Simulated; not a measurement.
Input file for the program: R-RI-MP2/aug-cc-pVQZ on H2O (SMILES O) with ghost functions. Files ending in .json are basis or fitting sets from the Basis Set Exchange.

Input:
```yaml
crystal:
  periodic: [false, false, false]
  atoms:
    - {symbol: O, position_ang: [0.03740919, 0.01557551, 2.43719625]}
    - {symbol: H, position_ang: [-0.82618854, -0.28526581, 2.75055209]}
    - {symbol: H, position_ang: [0.16460111, 0.91975770, 2.75460975]}
basis:
  gaussian:
    orbitals: aug-cc-pVQZ
    fitting: {mean_field: def2-universal-JKFIT, correlation: aug-cc-pVQZ-RIFIT.json}
    ghost_atoms:
      - {symbol: F, position_ang: [1.05791979, -0.78438271, 0.30186759]}
      - {symbol: B, position_ang: [0.02946766, 0.02507244, 0.57220025]}
      - {symbol: F, position_ang: [0.21096397, 1.34710422, 0.36965325]}
      - {symbol: F, position_ang: [-1.21322866, -0.46047264, 0.36873772]}
magnetization: {spin_polarized: false}
correlation: {method: mp2, electrons: outside_noble_gas}
scf: {lower_state_search: off}
```

The head of its log:

```
WARN dft: RAYON_NUM_THREADS=1 ignored (pool sized by the plan → 1); use --threads N
Functional definition: HF
these checks for a lower state are left out or cut short: stability, starts, cluster_reference, orbital_swaps, neighbouring_geometries, increment
integrals: 0.77 GiB planned
419 factors; integrals over basis functions are off by at most 2.3e0 eV
mean field: 1.24 GiB planned
mean field evaluation 1: about -2067.9510 eV, gradient 3.4e1 eV
mean field evaluation 2: about -2069.0956 eV, gradient 2.3e1 eV
mean field evaluation 4: about -2069.8365 eV, gradient 3.4e-1 eV
mean field -2069.83705637 eV, -76.0651088357 hartree, gradient 1.1e-6 eV, S^2 0.000000; 0 other end points of the search recorded, 0 dependent functions left out
1 core orbitals not correlated
1000 factors; their error is unknown
reference -2069.83705637 eV, -76.0651088357 hartree; 4, 4 occupied and 487, 487 virtual orbitals, 1000 factors
```

### Question
What total energy does the run end on?

### Answer
-76.3519 hartree.
